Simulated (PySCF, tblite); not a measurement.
# CH₄OSi: diradical character

Aim: compute the diradical character of CH₄OSi (`O[C][SiH3]`).

Programs: tblite 0.8.0 and PySCF 2.14.0, with routines of our own; each step states its level. All values are computed. Atoms count from 0.

### 1 The system as given

7 atoms, charge 0, high-spin multiplicity 3; geometry from: distance geometry.

### 2 Optimising the geometry with GFN2-xTB, multiplicity 3

The job: settings as JSON, then the geometry in Å.

```
{"job": {"kind": "relax", "method": "GFN2-xTB"}, "charge": 0, "multiplicity": 3}
C      0.685300    -0.765200    -0.612900
O      1.701800     0.165300    -0.363000
Si    -0.894300     0.014300     0.035400
H      2.306200    -0.099600     0.358900
H     -1.239500     1.072500    -0.940500
H     -1.939500    -0.994800     0.160100
H     -0.619900     0.607500     1.362100
```

Command:

```console
$ OMP_NUM_THREADS=1 python exch_run.py task.json out
```

The driver reads the jobs from task.json and runs them one after another.

Output:

```text
step      E/eV     max force
  0    -266.55480    1.844
  1    -266.61767    0.933
  2    -266.64733    0.810
  3    -266.67491    0.812
  4    -266.71103    0.577
  5    -266.72733    0.445
  6    -266.74500    0.421
  7    -266.75613    0.404
  8    -266.77155    0.424
  9    -266.78524    0.504
 10    -266.80089    0.468
 11    -266.81649    0.412
 12    -266.82885    0.388
 13    -266.83566    0.243
 14    -266.83777    0.091
 15    -266.83831    0.094
 16    -266.83909    0.101
 17    -266.84006    0.117
 18    -266.84124    0.119
 19    -266.84171    0.084
 20    -266.84212    0.057
 21    -266.84241    0.055
 22    -266.84265    0.055
 23    -266.84282    0.056
 24    -266.84298    0.043
 25    -266.84311    0.025
 26    -266.84320    0.029
 27    -266.84327    0.027
 28    -266.84334    0.026
 29    -266.84351    0.047
 30    -266.84387    0.078
 31    -266.84447    0.101
 32    -266.84510    0.091
 33    -266.84555    0.052
 34    -266.84567    0.020
```

The steps of the relaxation: (not every step is listed)

```csv
step,energy from step 0 (eV),largest force (eV/Å)
0,0.0000,1.8437
1,-0.0629,0.9326
2,-0.0925,0.8099
3,-0.1201,0.8125
4,-0.1562,0.5769
5,-0.1725,0.4446
6,-0.1902,0.4214
7,-0.2013,0.4039
8,-0.2167,0.4239
10,-0.2461,0.4683
12,-0.2740,0.3877
14,-0.2830,0.0912
16,-0.2843,0.1015
18,-0.2864,0.1185
20,-0.2873,0.0569
22,-0.2878,0.0546
24,-0.2882,0.0428
26,-0.2884,0.0287
28,-0.2885,0.0256
29,-0.2887,0.0471
30,-0.2891,0.0784
31,-0.2897,0.1010
32,-0.2903,0.0905
33,-0.2908,0.0515
34,-0.2909,0.0195
```

Close pairs (by a distance rule), those that changed most:

```csv
bond,before (Å),after (Å),change (Å)
C0–O1,1.401,1.324,-0.076
C0–Si2,1.877,1.837,-0.040
Si2–H4,1.480,1.468,-0.012
O1–H3,0.978,0.969,-0.009
Si2–H6,1.479,1.474,-0.005
Si2–H5,1.458,1.459,+0.001
```

The end geometry stands in the next job.

### 3 Geometry optimisation at PBE0-D3(BJ)/def2-SVP, multiplicity 3

The job: settings as JSON, then the geometry in Å.

```
{"job": {"kind": "geom", "xc": "PBE0", "basis": "def2-SVP", "d3": "d3bj", "grid": 1, "mult": 3}, "charge": 0, "multiplicity": 3}
C      0.708866    -0.614010    -0.381375
O      1.912686    -0.088283    -0.550585
Si    -0.934662     0.081307     0.055625
H      2.470649    -0.111292     0.241599
H     -1.404087     1.128018    -0.860690
H     -1.830182    -1.070914     0.040903
H     -0.916502     0.684983     1.400466
```

Output:

```text
step   0  E = -404.66134195  max force = 0.009815
step   1  E = -404.66276837  max force = 0.001380
step   2  E = -404.66284206  max force = 0.000939
step   3  E = -404.66290856  max force = 0.000792
step   4  E = -404.66292952  max force = 0.000667
step   5  E = -404.66294340  max force = 0.000270
optimisation converged
```

It took 17 s on 1 thread of Arm Neoverse N1, shared host; peak memory 0.28 GiB.

Along the way:

```csv
step,energy from step 0 (eV),largest force component (eV/Å)
0,0.0000,0.5047
1,-0.0388,0.0710
2,-0.0408,0.0483
3,-0.0426,0.0407
4,-0.0432,0.0343
5,-0.0436,0.0139
```

Distances of close pairs at the start and the end, largest changes first:

```csv
bond,before (Å),after (Å),change (Å)
Si2–H5,1.459,1.490,+0.031
Si2–H4,1.468,1.499,+0.030
Si2–H6,1.474,1.502,+0.028
C0–Si2,1.837,1.843,+0.006
C0–O1,1.324,1.323,-0.001
O1–H3,0.969,0.969,-0.000
```

The end geometry stands in the next job.

```csv
at the end point,value
point group (found at 0.08 Å tolerance),C1
dipole moment (D),n/a
⟨S²⟩,2.007
```

### 4 Relaxing the molecule at PBE0-D3(BJ)/def2-SVP, multiplicity 1 (broken symmetry allowed)

The job: settings as JSON, then the geometry in Å.

```
{"job": {"kind": "geom", "xc": "PBE0", "basis": "def2-SVP", "d3": "d3bj", "grid": 1, "mult": 1, "from_first": true, "bs": true}, "charge": 0, "multiplicity": 1}
C      0.743046    -0.545937    -0.367267
O      1.924078     0.034802    -0.503990
Si    -0.936879     0.075291     0.068091
H      2.536338    -0.248006     0.191904
H     -1.418249     1.092838    -0.921288
H     -1.855006    -1.098445     0.045334
H     -0.986560     0.699266     1.433159
```

Output:

```text
step   0  E = -404.64838261  max force = 0.009022
step   1  E = -404.65538309  max force = 0.013830
step   2  E = -404.66382432  max force = 0.015624
step   3  E = -404.66597165  max force = 0.012331
step   4  E = -404.66839728  max force = 0.006248
step   5  E = -404.66886650  max force = 0.001667
step   6  E = -404.66890182  max force = 0.000814
step   7  E = -404.66892451  max force = 0.000770
step   8  E = -404.66900839  max force = 0.002519
step   9  E = -404.65508272  max force = 0.027475
step  10  E = -404.66698163  max force = 0.012911
step  11  E = -404.66794651  max force = 0.012519
step  12  E = -404.66776649  max force = 0.011877
step  13  E = -404.66756597  max force = 0.011203
step  14  E = -404.66745936  max force = 0.010840
step  15  E = -404.66740141  max force = 0.010720
step  16  E = -404.66737606  max force = 0.010688
step  17  E = -404.66736928  max force = 0.010573
step  18  E = -404.66736052  max force = 0.010489
step  19  E = -404.66735438  max force = 0.010508
step  20  E = -404.66735093  max force = 0.010551
step  21  E = -404.66734982  max force = 0.010568
step  22  E = -404.66735483  max force = 0.010451
step  23  E = -404.66736184  max force = 0.010291
step  24  E = -404.66737160  max force = 0.010084
step  25  E = -404.66738508  max force = 0.009795
step  26  E = -404.66740354  max force = 0.009391
step  27  E = -404.66742845  max force = 0.008832
step  28  E = -404.66746143  max force = 0.008075
step  29  E = -404.66750384  max force = 0.007055
step  30  E = -404.66755648  max force = 0.005753
step  31  E = -404.66761905  max force = 0.004206
step  32  E = -404.66768970  max force = 0.002573
step  33  E = -404.66776533  max force = 0.001820
step  34  E = -404.66785139  max force = 0.001919
step  35  E = -404.66795284  max force = 0.001814
step  36  E = -404.66809846  max force = 0.002104
step  37  E = -404.66830390  max force = 0.002779
step  38  E = -404.66856745  max force = 0.002143
step  39  E = -404.66881719  max force = 0.001363
step  40  E = -404.66907911  max force = 0.001254
step  41  E = -404.66921882  max force = 0.001488
step  42  E = -404.66931249  max force = 0.000483
step  43  E = -404.66933216  max force = 0.000286
step  44  E = -404.66933568  max force = 0.000151
optimisation converged
```

Run time: 2.1 min. Hardware: 1 thread of Arm Neoverse N1, shared host; peak memory 0.28 GiB.

Step by step: (not every step is listed) (the energy doesn't fall at every step)

```csv
step,energy from step 0 (eV),largest force component (eV/Å)
0,0.0000,0.4639
1,-0.1905,0.7112
2,-0.4202,0.8034
3,-0.4786,0.6341
4,-0.5446,0.3213
5,-0.5574,0.0857
6,-0.5584,0.0419
7,-0.5590,0.0396
8,-0.5613,0.1295
11,-0.5324,0.6438
14,-0.5191,0.5574
17,-0.5167,0.5437
20,-0.5162,0.5426
23,-0.5165,0.5292
26,-0.5176,0.4829
29,-0.5203,0.3628
32,-0.5254,0.1323
35,-0.5325,0.0933
38,-0.5493,0.1102
39,-0.5561,0.0701
40,-0.5632,0.0645
41,-0.5670,0.0765
42,-0.5695,0.0248
43,-0.5701,0.0147
44,-0.5702,0.0078
```

Close pairs (by a distance rule), those that changed most:

```csv
bond,before (Å),after (Å),change (Å)
C0–Si2,1.843,1.922,+0.078
C0–O1,1.323,1.300,-0.023
Si2–H6,1.502,1.495,-0.007
Si2–H5,1.490,1.496,+0.005
O1–H3,0.969,0.973,+0.004
Si2–H4,1.499,1.502,+0.004
```

The end geometry:

```xyz
7
charge 0, multiplicity 1
C     0.88989   -0.49008    0.33548
O     1.70160    0.04107   -0.53051
Si   -0.92196    0.11326    0.12244
H     2.59810   -0.30458   -0.37397
H    -1.24743    1.11228   -0.95156
H    -1.70903   -1.13694   -0.11013
H    -1.30440    0.67481    1.45420
```

```csv
at the end point,value
point group (found at 0.08 Å tolerance),Cs
dipole moment (D),n/a
⟨S²⟩,0.000
```

### 5 Diradical character: CASSCF and SC-NEVPT2/def2-TZVP (2,2), geometry of multiplicity 3

The job: settings as JSON, then the geometry in Å.

```
{"job": {"kind": "cas", "basis": "def2-TZVP", "active": "magnetic"}, "charge": 0, "high_spin_multiplicity": 3}
C      0.743046    -0.545937    -0.367267
O      1.924078     0.034802    -0.503990
Si    -0.936879     0.075291     0.068091
H      2.536338    -0.248006     0.191904
H     -1.418249     1.092838    -0.921288
H     -1.855006    -1.098445     0.045334
H     -0.986560     0.699266     1.433159
```

With the program's defaults for keys left out, this is: CASSCF and SC-NEVPT2/def2-TZVP spin states, gas phase.

Output:

```text
start orbitals: natural orbitals of the high-spin HF determinant (converged)
active space: 2 electrons in 2 orbitals, 15 closed; orbitals optimised for multiplicities 3 1
macro   0  E = -403.9163787394  dE =  0.000e+00  |g| = 1.500e-01
macro   1  E = -403.9195879247  dE = -3.209e-03  |g| = 4.405e-02
macro   2  E = -403.9200795192  dE = -4.916e-04  |g| = 1.826e-02
macro   3  E = -403.9201304830  dE = -5.096e-05  |g| = 9.370e-03
macro   4  E = -403.9201514449  dE = -2.096e-05  |g| = 4.911e-03
macro   5  E = -403.9201574302  dE = -5.985e-06  |g| = 3.276e-03
macro   6  E = -403.9201602603  dE = -2.830e-06  |g| = 1.270e-03
macro   7  E = -403.9201607685  dE = -5.082e-07  |g| = 6.104e-04
macro   8  E = -403.9201609136  dE = -1.450e-07  |g| = 3.186e-04
macro   9  E = -403.9201609521  dE = -3.859e-08  |g| = 1.645e-04
CASSCF converged, mean energy = -403.9201609521
2S+1 = 3  root 0  E(CAS) = -403.94094168  E(NEVPT2) = -404.41171373  occupations 1.000 1.000
2S+1 = 1  root 0  E(CAS) = -403.89938023  E(NEVPT2) = -404.37566731  occupations 1.632 0.368
2S+1 = 1  root 1  E(CAS) = -403.87263784  E(NEVPT2) = -404.36888731  occupations 1.189 0.811
2S+1 = 1  root 2  E(CAS) = -403.80978215  E(NEVPT2) = -404.31366002  occupations 1.653 0.347
D(spin-spin) = 0.6203 cm-1, E/D = 0.072
D(spin-orbit) = 0.0648 cm-1, D(total) = 0.6813 cm-1, E/D = 0.067
```

It took 6.2 s on 1 thread of Arm Neoverse N1, shared host; peak memory 0.33 GiB.

In short:

```csv
quantity,value
J (CASSCF),4561 cm⁻¹
J (NEVPT2),3956 cm⁻¹
low less high spin (NEVPT2),22.6 kcal/mol
diradical index y0,0.37
zero-field D,0.681 cm⁻¹
```

Mulliken spin populations of the high-spin state:

```csv
atom,value (e)
C0,1.73
O1,0.09
Si2,0.14
H3,0.01
H4,0.01
H5,0.00
H6,0.01
```

### 6 Diradical character: CASSCF and SC-NEVPT2/def2-TZVP (4,4), geometry of multiplicity 3

Settings changed since step 5:

```diff
@@ -1,2 +1,2 @@
-{"job": {"kind": "cas", "basis": "def2-TZVP", "active": "magnetic"}, "charge": 0, "high_spin_multiplicity": 3}
+{"job": {"kind": "cas", "basis": "def2-TZVP", "active": "natural", "max": 8, "thr": 0.006, "orbitals": "low"}, "charge": 0, "high_spin_multiplicity": 3}
 C      0.743046    -0.545937    -0.367267
```

With the program's defaults for keys left out, this is: CASSCF and SC-NEVPT2/def2-TZVP spin states, gas phase.

Output:

```text
start orbitals: natural orbitals of the high-spin HF determinant (converged)
active space: 4 electrons in 4 orbitals, 14 closed; orbitals optimised for multiplicities 1
macro   0  E = -403.8960030515  dE =  0.000e+00  |g| = 2.758e-01
macro   1  E = -403.9060091202  dE = -1.001e-02  |g| = 7.586e-02
macro   2  E = -403.9094469443  dE = -3.438e-03  |g| = 5.747e-02
macro   3  E = -403.9115818527  dE = -2.135e-03  |g| = 6.546e-02
macro   4  E = -403.9134052698  dE = -1.823e-03  |g| = 5.753e-02
macro   5  E = -403.9154414144  dE = -2.036e-03  |g| = 6.358e-02
macro   6  E = -403.9172052885  dE = -1.764e-03  |g| = 7.737e-02
macro   7  E = -403.9183345582  dE = -1.129e-03  |g| = 1.493e-01
macro   8  E = -403.9189201391  dE = -5.856e-04  |g| = 1.874e-01
macro   9  E = -403.9201849010  dE = -1.265e-03  |g| = 5.268e-02
macro  10  E = -403.9201619851  step rejected
macro  11  E = -403.9205871053  dE = -4.022e-04  |g| = 3.351e-02
...
macro  39  E = -403.9222122416  dE = -4.331e-07  |g| = 6.516e-04
macro  40  E = -403.9222123906  dE = -1.489e-07  |g| = 5.308e-04
macro  41  E = -403.9222125175  dE = -1.269e-07  |g| = 5.271e-04
macro  42  E = -403.9222126722  dE = -1.547e-07  |g| = 5.510e-04
macro  43  E = -403.9222127564  dE = -8.423e-08  |g| = 4.050e-04
macro  44  E = -403.9222128515  dE = -9.507e-08  |g| = 3.366e-04
macro  45  E = -403.9222129023  dE = -5.083e-08  |g| = 3.528e-04
macro  46  E = -403.9222130012  dE = -9.884e-08  |g| = 3.594e-04
macro  47  E = -403.9222130739  dE = -7.273e-08  |g| = 3.168e-04
macro  48  E = -403.9222131313  dE = -5.742e-08  |g| = 2.008e-04
CASSCF converged, mean energy = -403.9222131313
2S+1 = 3  root 0  E(CAS) = -403.65178722  E(NEVPT2) = -404.29455678  occupations 1.984 1.003 0.996 0.016
2S+1 = 3  root 1  E(CAS) = -403.43414153  E(NEVPT2) = -404.04319961  occupations 1.704 1.270 0.729 0.297
2S+1 = 1  root 0  E(CAS) = -403.92221313  E(NEVPT2) = -404.36192924  occupations 1.978 1.969 0.030 0.023
2S+1 = 1  root 1  E(CAS) = -403.54901293  E(NEVPT2) = -404.28531180  occupations 1.996 1.009 0.990 0.004
2S+1 = 1  root 2  E(CAS) = -403.26591199  E(NEVPT2) = -404.04094679  occupations 1.744 0.983 0.826 0.446
D(spin-spin) = 0.5411 cm-1, E/D = 0.323
D(spin-orbit) = -0.0213 cm-1, D(total) = 0.5320 cm-1, E/D = 0.323
```

It took 7.4 s on 1 thread of Arm Neoverse N1, shared host; peak memory 0.33 GiB.

J and the spin gap of this run are not to be taken as properties: the orbitals were optimised for multiplicity 1 alone, so the other state lies too high.

### 7 Diradical character: HF/def2-TZVP, geometry of multiplicity 3

The job: settings as JSON, then the geometry in Å.

```
{"job": {"kind": "bs", "xc": "HF", "basis": "def2-TZVP", "rks": true, "grid": 1}, "charge": 0, "high_spin_multiplicity": 3}
C      0.743046    -0.545937    -0.367267
O      1.924078     0.034802    -0.503990
Si    -0.936879     0.075291     0.068091
H      2.536338    -0.248006     0.191904
H     -1.418249     1.092838    -0.921288
H     -1.855006    -1.098445     0.045334
H     -0.986560     0.699266     1.433159
```

With the program's defaults for keys left out, this is: HF/def2-TZVP high-spin, broken-symmetry and restricted single points, gas phase.

Output:

```text
high-spin state, multiplicity 3
final grid: 55832 points
cycle   1  E = -403.8596170353  dE =  5.197e-02  |g| = 3.303e-01  |ddm| = 1.517e+00
cycle   2  E = -403.9303303382  dE = -7.071e-02  |g| = 1.606e-01  |ddm| = 4.832e-01
cycle   3  E = -403.9448502209  dE = -1.452e-02  |g| = 6.443e-02  |ddm| = 1.261e-01
cycle   4  E = -403.9496330710  dE = -4.783e-03  |g| = 2.431e-02  |ddm| = 1.028e-01
cycle   5  E = -403.9506740137  dE = -1.041e-03  |g| = 1.193e-02  |ddm| = 4.694e-02
cycle   6  E = -403.9509894402  dE = -3.154e-04  |g| = 4.902e-03  |ddm| = 2.646e-02
cycle   7  E = -403.9510436751  dE = -5.423e-05  |g| = 1.891e-03  |ddm| = 1.138e-02
cycle   8  E = -403.9510510726  dE = -7.397e-06  |g| = 6.805e-04  |ddm| = 4.158e-03
cycle   9  E = -403.9510519663  dE = -8.937e-07  |g| = 2.294e-04  |ddm| = 1.383e-03
cycle  10  E = -403.9510520621  dE = -9.589e-08  |g| = 9.781e-05  |ddm| = 4.273e-04
cycle  11  E = -403.9510520804  dE = -1.830e-08  |g| = 3.418e-05  |ddm| = 2.158e-04
cycle  12  E = -403.9510520827  dE = -2.212e-09  |g| = 1.290e-05  |ddm| = 7.888e-05
converged SCF energy = -403.9510520827

broken-symmetry state, M_S = 0, start: spins of the second site flipped
final grid: 26664 points
cycle   1  E = -403.9240826007  dE = -1.048e-02  |g| = 3.886e-02  |ddm| = 1.021e-01
cycle   2  E = -403.9255682662  dE = -1.486e-03  |g| = 1.610e-02  |ddm| = 3.800e-02
cycle   3  E = -403.9260208776  dE = -4.526e-04  |g| = 6.219e-03  |ddm| = 3.010e-02
cycle   4  E = -403.9260999786  dE = -7.910e-05  |g| = 4.047e-03  |ddm| = 1.002e-02
cycle   5  E = -403.9261630266  dE = -6.305e-05  |g| = 2.443e-03  |ddm| = 1.184e-02
cycle   6  E = -403.9261869712  dE = -2.394e-05  |g| = 2.121e-03  |ddm| = 5.597e-03
cycle   7  E = -403.9262149849  dE = -2.801e-05  |g| = 1.980e-03  |ddm| = 6.945e-03
cycle   8  E = -403.9262427360  dE = -2.775e-05  |g| = 1.949e-03  |ddm| = 6.969e-03
cycle   9  E = -403.9262762406  dE = -3.350e-05  |g| = 1.931e-03  |ddm| = 8.496e-03
cycle  10  E = -403.9263510340  dE = -7.479e-05  |g| = 1.891e-03  |ddm| = 1.922e-02
cycle  11  E = -403.9265686016  dE = -2.176e-04  |g| = 1.857e-03  |ddm| = 5.927e-02
cycle  12  E = -403.9265512291  dE =  1.737e-05  |g| = 1.758e-03  |ddm| = 5.163e-03
cycle  13  E = -403.9268867185  dE = -3.355e-04  |g| = 4.103e-03  |ddm| = 1.152e-01
cycle  14  E = -403.9268231389  dE =  6.358e-05  |g| = 1.968e-03  |ddm| = 2.918e-02
cycle  15  E = -403.9269866393  dE = -1.635e-04  |g| = 1.281e-02  |ddm| = 1.720e-01
cycle  16  E = -403.9270052806  dE = -1.864e-05  |g| = 1.169e-02  |ddm| = 8.158e-03
cycle  17  E = -403.9270251751  dE = -1.989e-05  |g| = 1.070e-02  |ddm| = 1.722e-03
cycle  18  E = -403.9270526596  dE = -2.748e-05  |g| = 1.055e-02  |ddm| = 4.402e-02
cycle  19  E = -403.9271229876  dE = -7.033e-05  |g| = 2.210e-03  |ddm| = 4.760e-02
cycle  20  E = -403.9271466988  dE = -2.371e-05  |g| = 1.919e-03  |ddm| = 3.394e-02
cycle  21  E = -403.9271565848  dE = -9.886e-06  |g| = 5.501e-04  |ddm| = 2.197e-02
cycle  22  E = -403.9271576155  dE = -1.031e-06  |g| = 3.603e-04  |ddm| = 7.253e-03
cycle  23  E = -403.9271578743  dE = -2.588e-07  |g| = 6.817e-05  |ddm| = 3.294e-03
cycle  24  E = -403.9271578900  dE = -1.570e-08  |g| = 1.295e-05  |ddm| = 9.170e-04
cycle  25  E = -403.9271578908  dE = -8.301e-10  |g| = 6.718e-06  |ddm| = 2.479e-04
converged SCF energy = -403.9271578908

<S^2> high spin = 2.0202, broken symmetry = 0.9900
E(HS) - E(BS) = -5244.17 cm-1
J_noodleman = 5244.17 cm-1
J_unprojected = 2622.08 cm-1
J_yamaguchi = 5090.64 cm-1

restricted closed-shell singlet
final grid: 26664 points
cycle   1  E = -403.8851713719  dE = -1.355e-02  |g| = 5.325e-02  |ddm| = 2.607e-01
cycle   2  E = -403.8865051198  dE = -1.334e-03  |g| = 1.923e-02  |ddm| = 7.098e-02
cycle   3  E = -403.8868123301  dE = -3.072e-04  |g| = 1.137e-02  |ddm| = 3.470e-02
cycle   4  E = -403.8869199856  dE = -1.077e-04  |g| = 4.861e-03  |ddm| = 2.160e-02
cycle   5  E = -403.8869614356  dE = -4.145e-05  |g| = 3.669e-03  |ddm| = 1.153e-02
cycle   6  E = -403.8870018323  dE = -4.040e-05  |g| = 3.202e-03  |ddm| = 1.211e-02
cycle   7  E = -403.8870581618  dE = -5.633e-05  |g| = 2.808e-03  |ddm| = 1.858e-02
cycle   8  E = -403.8871761966  dE = -1.180e-04  |g| = 1.699e-03  |ddm| = 5.377e-02
cycle   9  E = -403.8872257912  dE = -4.959e-05  |g| = 6.366e-04  |ddm| = 5.022e-02
cycle  10  E = -403.8872292787  dE = -3.488e-06  |g| = 1.721e-04  |ddm| = 1.399e-02
cycle  11  E = -403.8872294136  dE = -1.349e-07  |g| = 6.727e-05  |ddm| = 3.205e-03
cycle  12  E = -403.8872294169  dE = -3.340e-09  |g| = 1.655e-05  |ddm| = 1.905e-04
converged SCF energy = -403.8872294169
```

Wall time 5.1 s (1 thread of Arm Neoverse N1, shared host); peak memory 0.33 GiB.

In short:

```csv
quantity,value
J (Yamaguchi),5091 cm⁻¹
"low less high spin, projected",29.4 kcal/mol
closed shell less high spin (no spin gap: the broken-symmetry state lies far lower),40.0 kcal/mol
```

(Part 1 of 4 ends here.)
